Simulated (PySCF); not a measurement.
Gas-phase reaction: Si2H5 + C4H8 (1-butene) ⇌ 2 CH3SiH + C2H5

Method: PySCF energies (xtb for GFN2) plus ideal-gas RRHO corrections (1 bar). S°(298 K) at PBE0/def2-TZVP differs from the NASA 1993 table for C4H8 (1-butene) (-15 J/mol/K), C2H5 (+9 J/mol/K); whether the harmonic model or the table's entry is off was not settled. † marks an energy on the PBE0/def2-TZVP geometry and frequencies; other levels use their own. Open shells (unrestricted): Si2H5 (multiplicity 2), C2H5 (multiplicity 2); the rest are closed-shell singlets. GFN2 has no spin-polarisation term. B3LYP is the form with VWN-RPA correlation. Si2H5, CH3SiH: computed as isolated molecules; such fragments, hydroxides, amides, oligomers or adducts are transient or little studied in the gas. The harmonic model lacks anharmonicity and excited electronic states, which grow with temperature; levels with a mode under 35 cm⁻¹ are left out. Internal rotation in Si2H5, C4H8 (1-butene), CH3SiH, C2H5 is treated as a harmonic vibration of one conformer, which makes the entropy rough.

ΔH° and ΔS° at 298 K: B3LYP/def2-TZVP† 290 kJ, 194 J/K; BLYP/def2-TZVP† 278 kJ, 194 J/K; GFN2-xTB 380 kJ, 184 J/K; PBE/def2-SVP 328 kJ, 196 J/K; PBE0/def2-SVP† 328 kJ, 194 J/K; PBE0/def2-TZVP 319 kJ, 194 J/K.

Problem. With the heat capacities included, give log10 K (1 bar) at 500, 800, 1400, 1800, 2500 K from B3LYP/def2-TZVP†, BLYP/def2-TZVP†, GFN2-xTB, PBE/def2-SVP, PBE0/def2-SVP†, PBE0/def2-TZVP.

Solution. 
```
T (K)  B3LYP/def2-TZVP†  BLYP/def2-TZVP†  GFN2-xTB  PBE/def2-SVP  PBE0/def2-SVP†  PBE0/def2-TZVP
-----  ----------------  ---------------  --------  ------------  --------------  --------------
500               -20.2            -18.9     -30.1         -24.0           -24.1           -23.1
800                -8.8             -8.0     -15.3         -11.2           -11.2           -10.6
1400               -0.8             -0.4      -4.9          -2.2            -2.2            -1.9
1800                1.5              1.8      -2.0           0.4             0.4             0.6
2500                3.6              3.9       0.9           2.9             2.8             3.0
```
